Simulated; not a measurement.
The B1–H2 bond of BH3 (SMILES B) is stretched (multiplicity 1, the rest rigid).
Geometry at rest (charge 0, multiplicity 1):
```xyz
4

B      0.0000     0.0000     0.0000
H     -0.1273     1.1826    -0.0014
H     -0.9604    -0.7015    -0.0150
H      1.0877    -0.4811     0.0164
```

Frozen-core correlation.

Codes used: the program with Gaussian orbitals.

FIC-MRCISD+Q on CASSCF(2,2)/cc-pVTZ, total energies (hartree):

```json
[
 {"R (Å)": "1.189", "CASSCF": "-26.413679", "MRCISD": "-26.532196", "weight c² of the reference": "0.95017"},
 {"R (Å)": "2.081", "CASSCF": "-26.321352", "MRCISD": "-26.428434", "weight c² of the reference": "0.95014"},
 {"R (Å)": "3.806", "CASSCF": "-26.258997", "MRCISD": "-26.358908", "weight c² of the reference": "0.95226"}
]
```

### Question
Add the Davidson correction (E_MRCISD − E_CASSCF)(1 − c²)/c² and give the energies above the first point at the three levels.

### Answer

Corrections (hartree): -0.006215, -0.005620, -0.005009. Above the first point (kcal/mol):
- R = 2.081 Å: CASSCF 57.9, MRCISD 65.1, with the correction 65.5
- R = 3.806 Å: CASSCF 97.1, MRCISD 108.7, with the correction 109.5
